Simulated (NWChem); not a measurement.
# acetone (C₃H₆O); SMILES CC(=O)C

Computed with NWChem. Pople sets run with spherical d functions. Each level has its own optimisation. Computed dipoles belong to the equilibrium geometry; the measured one is vibrationally averaged.

Measured dipole moment: 2.88 D (NIST CCCBDB, as tabulated in the package chemicals).

Task: Which of these levels lies farthest from the measured value, and how do the others fare: Hartree-Fock/3-21G; Hartree-Fock/6-31G*; PBE/def2-SVP; BLYP/def2-SVP; B3LYP/6-31G*; Hartree-Fock/STO-3G; LDA (Slater exchange, VWN5)/def2-SVP?

Result: Hartree-Fock/STO-3G.
| level | dipole moment (D) | computed − measured |
|---|---|---|
| Hartree-Fock/STO-3G | 1.92 | -0.96 |
| Hartree-Fock/3-21G | 3.14 | +0.26 |
| Hartree-Fock/6-31G* | 3.12 | +0.24 |
| B3LYP/6-31G* | 2.81 | -0.07 |
| LDA (Slater exchange, VWN5)/def2-SVP | 2.81 | -0.07 |
| PBE/def2-SVP | 2.71 | -0.17 |
| BLYP/def2-SVP | 2.65 | -0.23 |
